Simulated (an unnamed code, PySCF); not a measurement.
Stretching the Al1–H2 bond in AlH3 (SMILES [AlH3]) (multiplicity 1 held, fragments rigid). Energies count from the point at 1.580 Å.
Geometry at that point (charge 0, multiplicity 1):
```xyz
4

Al     0.0000     0.0000     0.0000
H      1.5733    -0.1462    -0.0016
H     -0.9132    -1.2895     0.0010
H     -0.6601     1.4356     0.0006
```

Restricted levels (R-, RO-) in cc, def2 and unpolarised 6-31G sets keep to the state of the molecule at rest. U- levels take the lowest unrestricted solution at each point, which mixes spins at long bonds. Active spaces are followed from a long bond inwards. Levels need not reach the same state.

Frozen-core correlation. Rows in 6-31G* carry no dispersion term and start afresh at each structure (6-31G* with six Cartesian d functions).

Programs: unnamed code; PySCF for 6-31G* rows. Each number belongs to the level named beside it.

```csv
level,energy at R = 5.056 Å (eV)
U-HF/6-31G*,2.956
U-HF/cc-pV(T+d)Z,2.954
R-PBE/cc-pV(T+d)Z,?
U-PBE/cc-pV(T+d)Z,3.578
U-wB97X-V/cc-pV(T+d)Z,3.861
U-SCS-MP2/cc-pV(T+d)Z,3.798
R-CCSD/cc-pV(T+d)Z,4.068
U-CCSD/cc-pV(T+d)Z,3.787
"SC-NEVPT2 on CASSCF(2,2)/cc-pV(T+d)Z",3.628
```

At this distance R-CCSD ends too high (4.068 eV, against 3.787 eV from U-CCSD): that is a failure of coupled cluster on a closed-shell reference for a broken bond, not the bond's true energy.

Q: What belongs in the gaps?

A: 
- R-PBE/cc-pV(T+d)Z, energy at R = 5.056 Å (eV): 4.652

Doubts at one or more of the structures used: a spin-contaminated determinant (U-HF/6-31G*, U-HF/cc-pV(T+d)Z, U-PBE/cc-pV(T+d)Z, U-wB97X-V/cc-pV(T+d)Z, U-SCS-MP2/cc-pV(T+d)Z, U-CCSD/cc-pV(T+d)Z); a restricted determinant that unrestricted orbitals would lower (R-PBE/cc-pV(T+d)Z, R-CCSD/cc-pV(T+d)Z); other coupled-cluster roots lie near (R-CCSD/cc-pV(T+d)Z); T1 above 0.05 (R-CCSD/cc-pV(T+d)Z).
